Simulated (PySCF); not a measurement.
Species: trifluoromethoxide anion, CF₃O (charge -1).
Cartesian coordinates in Å at the PBE0-D3(BJ)/def2-SVP level; atoms count from 1:
```
atom  x, y, z in Å
O1    -0.2564   -0.6561   -1.1734
C2    -0.0215   -0.0760   -0.1314
F3     0.0542    1.3371   -0.1833
F4    -0.9437   -0.2564    0.9283
F5     1.1972   -0.3866    0.5171
```

Level: PBE0/pcSseg-1 in PySCF, non-relativistic, on one gas-phase PBE0-D3(BJ)/def2-SVP geometry that isn't relaxed in the solvent. The solvent is an IEF-PCM continuum (van der Waals radii × 1.2). Specific hydrogen bonds and non-electrostatic terms are outside this model.

Gas phase at PBE0/pcSseg-1: HOMO -2.17 eV, LUMO 11.00 eV.

Problem. What does the continuum do to the energy and the frontier levels at PBE0/pcSseg-1 in cyclohexane and water?

Solution. 
| solvent | ε | E(solvent) − E(gas) (kcal/mol) | polarisation term (kcal/mol) | distortion of the solute (kcal/mol) | HOMO (eV) | LUMO (eV) |
| --- | --- | --- | --- | --- | --- | --- |
| cyclohexane | 2.017 | -31.84 | -31.87 | 0.03 | -4.99 | 8.26 |
| water | 78.36 | -62.58 | -62.76 | 0.18 | -7.74 | 5.64 |

The polarisation term is half the interaction of the solute with the surface charges that it induces; the rest is the cost of distorting the solute's density. The sum is the electrostatic part of solvation alone. From cyclohexane to water the lowering changes by a factor 1.97, Born's factor 1 − 1/ε by 1.96 and ε itself by 38.9.

Problem. Which radius a makes Born's formula ΔE = −(q²/2a)(1 − 1/ε) give the value in water?

Solution. a = q²(1 − 1/ε)/(2|ΔE|) = 2.62 Å, with q = -1 e and |ΔE| = 0.0997 Eh; the farthest nucleus lies 1.36 Å from the centroid of the nuclei. The formula assumes a point charge at the centre of a sphere.

Problem. Which Hirshfeld charges (PBE0/pcSseg-1) respond most in cyclohexane (means over atoms taken as equivalent)?

Solution. 
```csv
atoms,environment,gas (e),solvent (e),change
O1,alkoxide oxygen,-0.478,-0.484,-0.006
F3/F4/F5,fluorine of a CF3 group,-0.240,-0.237,+0.003
C2,CF3 carbon,+0.197,+0.196,-0.001
```

Problem. How do the nuclear quadrupole coupling constants eQVzz/h respond in cyclohexane?

Solution. 
```
  nucleus  Q (barn)  gas (MHz)  solvent (MHz)  η gas  η solvent
17O at O1   -0.0256      -7.01          -7.03   0.00       0.00
```

Cost: 3 timed runs behind this (PBE0/pcSseg-1 NMR shielding; inputs of 5 atoms) took 3.9 to 5.5 s of wall time each, on one thread of Intel Xeon Platinum 8259CL. The hosts were shared with other jobs, which can slow a run.
